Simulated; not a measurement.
Steps of a relaxation of C₃H₇FO₂ (`COC(F)OC`) with RKS PBE0-D4/def2-TZVP.

```sh
$ dft run in.yaml --threads 2 --pin off --events-out ev --progress --plain --max-ram 22528MiB --backend cuda --devices 0, --max-vram 18GiB
```

```yaml
crystal:
  periodic: [false, false, false]
  atoms:
    - {symbol: C, position_ang: [0.745607, -0.850163, 1.702978]}
    - {symbol: O, position_ang: [-0.000098, 0.079192, 0.934892]}
    - {symbol: C, position_ang: [0.600191, 0.453085, -0.255845]}
    - {symbol: F, position_ang: [1.708338, 1.228058, -0.012864]}
    - {symbol: O, position_ang: [-0.266328, 1.228661, -0.982004]}
    - {symbol: C, position_ang: [-1.399627, 0.530234, -1.469787]}
    - {symbol: H, position_ang: [1.700555, -0.410628, 2.065041]}
    - {symbol: H, position_ang: [0.980559, -1.772703, 1.120470]}
    - {symbol: H, position_ang: [0.123533, -1.128584, 2.574351]}
    - {symbol: H, position_ang: [0.949369, -0.455906, -0.825670]}
    - {symbol: H, position_ang: [-1.975692, 1.243072, -2.088327]}
    - {symbol: H, position_ang: [-1.103741, -0.337961, -2.105779]}
    - {symbol: H, position_ang: [-2.042266, 0.158943, -0.642656]}
basis:
  gaussian: {orbitals: def2-TZVP}
hamiltonian: {xc: pbe0, dispersion: d4}
relax: {f_tol: 0.005, max_steps: 150}
```

Positions (Å) and forces (eV/Å) along the path, 7 of 7 steps:

```xyz
13
step=1 energy=-10029.1210 eV
C     0.746   -0.850    1.703    0.292   -0.267    0.182
O     0.000    0.079    0.935    0.401    0.034   -0.299
C     0.600    0.453   -0.256   -0.078   -0.319   -0.009
F     1.708    1.228   -0.013   -0.489   -0.301   -0.097
O    -0.266    1.229   -0.982    0.152   -0.329    0.161
C    -1.400    0.530   -1.470   -0.313   -0.278   -0.106
H     1.701   -0.411    2.065   -0.523   -0.182   -0.199
H     0.981   -1.773    1.120   -0.167    0.502    0.251
H     0.124   -1.129    2.574    0.282    0.181   -0.485
H     0.949   -0.456   -0.826   -0.187    0.579    0.340
H    -1.976    1.243   -2.088    0.348   -0.327    0.332
H    -1.104   -0.338   -2.106   -0.087    0.471    0.329
H    -2.042    0.159   -0.643    0.368    0.237   -0.401
13
step=2 energy=-10029.1735 eV
C     0.746   -0.847    1.692    0.088   -0.110    0.072
O    -0.003    0.083    0.937    0.160    0.047   -0.189
C     0.590    0.447   -0.251   -0.059   -0.029    0.066
F     1.694    1.215   -0.012   -0.146   -0.110   -0.029
O    -0.266    1.223   -0.975    0.095   -0.135    0.075
C    -1.393    0.523   -1.462   -0.110   -0.081   -0.056
H     1.689   -0.409    2.047   -0.156   -0.056   -0.061
H     0.970   -1.753    1.104   -0.046    0.156    0.082
H     0.131   -1.124    2.552    0.088    0.040   -0.131
H     0.934   -0.450   -0.812   -0.070    0.173    0.102
H    -1.953    1.228   -2.081    0.085   -0.105    0.089
H    -1.090   -0.337   -2.083   -0.034    0.142    0.103
H    -2.030    0.167   -0.642    0.106    0.066   -0.123
13
step=3 energy=-10029.1789 eV
C     0.747   -0.847    1.688   -0.003   -0.007    0.007
O    -0.001    0.087    0.938    0.017    0.018   -0.017
C     0.586    0.447   -0.247   -0.021    0.003    0.029
F     1.691    1.210   -0.013    0.000    0.001   -0.002
O    -0.266    1.221   -0.972   -0.003   -0.003    0.004
C    -1.391    0.520   -1.460    0.004    0.004   -0.004
H     1.686   -0.412    2.041    0.007    0.007    0.003
H     0.967   -1.744    1.097    0.000   -0.004   -0.011
H     0.135   -1.126    2.543   -0.005   -0.003    0.004
H     0.923   -0.446   -0.804    0.004   -0.013   -0.014
H    -1.944    1.220   -2.083   -0.001    0.004   -0.005
H    -1.085   -0.338   -2.071    0.007   -0.008   -0.003
H    -2.028    0.173   -0.644   -0.006    0.000    0.009
13
step=4 energy=-10029.1790 eV
C     0.748   -0.847    1.688   -0.001   -0.005    0.003
O     0.000    0.089    0.940    0.007    0.009   -0.003
C     0.585    0.448   -0.246   -0.007   -0.005    0.008
F     1.691    1.210   -0.014    0.005    0.003   -0.001
O    -0.267    1.221   -0.971   -0.005    0.003    0.003
C    -1.391    0.520   -1.460    0.003    0.001   -0.003
H     1.686   -0.413    2.042    0.001    0.001    0.001
H     0.968   -1.742    1.094    0.001    0.000   -0.003
H     0.135   -1.129    2.542   -0.002   -0.002    0.000
H     0.922   -0.445   -0.804    0.000   -0.003   -0.005
H    -1.942    1.218   -2.087    0.000    0.000   -0.003
H    -1.084   -0.341   -2.067    0.001   -0.003    0.001
H    -2.031    0.176   -0.644   -0.003    0.000    0.001
13
step=5 energy=-10029.1791 eV
C     0.749   -0.848    1.687   -0.002    0.003   -0.004
O     0.003    0.093    0.943   -0.002   -0.004    0.009
C     0.584    0.450   -0.244    0.006   -0.006   -0.016
F     1.692    1.211   -0.017    0.003    0.001    0.000
O    -0.269    1.223   -0.968   -0.005    0.002    0.003
C    -1.391    0.520   -1.459    0.002    0.000    0.001
H     1.687   -0.415    2.046   -0.002   -0.002    0.000
H     0.970   -1.739    1.087    0.001    0.002    0.003
H     0.134   -1.135    2.538    0.001    0.000   -0.002
H     0.918   -0.445   -0.803   -0.002    0.005    0.006
H    -1.937    1.213   -2.096    0.002   -0.003    0.001
H    -1.082   -0.347   -2.056   -0.003    0.002    0.003
H    -2.038    0.184   -0.644    0.001    0.000   -0.004
13
step=6 energy=-10029.1791 eV
C     0.749   -0.848    1.687   -0.001    0.002   -0.001
O     0.004    0.094    0.944   -0.001   -0.003    0.003
C     0.584    0.450   -0.244    0.003    0.001   -0.006
F     1.692    1.211   -0.018    0.000   -0.001    0.000
O    -0.270    1.223   -0.967    0.000    0.000    0.001
C    -1.391    0.520   -1.458    0.000    0.000    0.000
H     1.686   -0.416    2.048   -0.001   -0.001    0.000
H     0.972   -1.738    1.086    0.001    0.001    0.002
H     0.133   -1.137    2.537    0.001    0.000   -0.001
H     0.917   -0.445   -0.803   -0.001    0.002    0.002
H    -1.935    1.212   -2.098    0.000   -0.001    0.000
H    -1.081   -0.349   -2.053   -0.001    0.001    0.001
H    -2.040    0.187   -0.644    0.001    0.000   -0.002
13
step=7 energy=-10029.1791 eV
C     0.749   -0.848    1.687    0.002   -0.001   -0.002
O     0.004    0.094    0.943   -0.003    0.002    0.002
C     0.584    0.450   -0.245   -0.002   -0.004    0.002
F     1.693    1.211   -0.019    0.000    0.001    0.000
O    -0.270    1.224   -0.967    0.002    0.000   -0.002
C    -1.391    0.520   -1.458    0.000    0.000    0.000
H     1.685   -0.415    2.051    0.000    0.001    0.000
H     0.974   -1.737    1.086    0.000    0.000   -0.001
H     0.132   -1.138    2.535    0.000    0.000    0.000
H     0.917   -0.444   -0.804    0.000    0.000   -0.001
H    -1.935    1.212   -2.099    0.000    0.000    0.000
H    -1.082   -0.349   -2.052    0.000    0.000    0.000
H    -2.040    0.188   -0.644    0.000    0.000    0.000
```

Run time 18 s (2 threads of an AMD EPYC 7R13 on a shared host and a share of an NVIDIA H100 80 GB); peak host memory 0.88 GiB.
